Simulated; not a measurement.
Program: an electronic-structure code.

input.yaml

```yaml
crystal:
  periodic: [false, false, false]
  atoms:
    - { symbol: Al, position_ang: [0.0, 0.0, -0.225206] }
    - { symbol: F, position_ang: [0.0, 0.0, 1.445002] }
    - { symbol: H, position_ang: [1.4061, 0.0, -0.936476] }
    - { symbol: H, position_ang: [-1.4061, 0.0, -0.936476] }
    - { symbol: H, position_ang: [0.0, 0.0, 4.193155] }
magnetization:
  spin_polarized: true
  initial_magnetization: 1
basis:
  gaussian: { orbitals: def2-SVP }
hamiltonian:
  xc: b3lyp
neb:
  order_check: false
  images: 7
  f_tol: 0.05
  max_iterations: 8
  max_displacement: 0.02
  optimiser: lbfgs
  final_atoms:
    - { symbol: Al, position_ang: [0.0, 0.0, -0.5706426] }
    - { symbol: F, position_ang: [0.0, 0.0, 3.0110304] }
    - { symbol: H, position_ang: [1.368112, 0.0, -1.4186306] }
    - { symbol: H, position_ang: [-1.368112, 0.0, -1.4186306] }
    - { symbol: H, position_ang: [0.0, 0.0, 3.9368724] }
  initial_path: idpp
  relax_end_points: true
```

Run as:

```bash
$ dft run input.yaml --threads 1 --pin off --max-ram 2048MiB --backend cpu --events-out ev --progress --plain --runs-dir out
```

Does this input run?

The input was rejected before any iteration.

```
Error: invalid value for `basis.gaussian`: such a run doesn't read neb.relax_end_points; remove what it names
```

The B3LYP/def2-SVP path search behind this (5 atoms in its input) lasted 0.03 s of wall time on one thread of Intel Xeon Platinum 8488C (Sapphire Rapids). The host was shared with other jobs. The program was a development build.
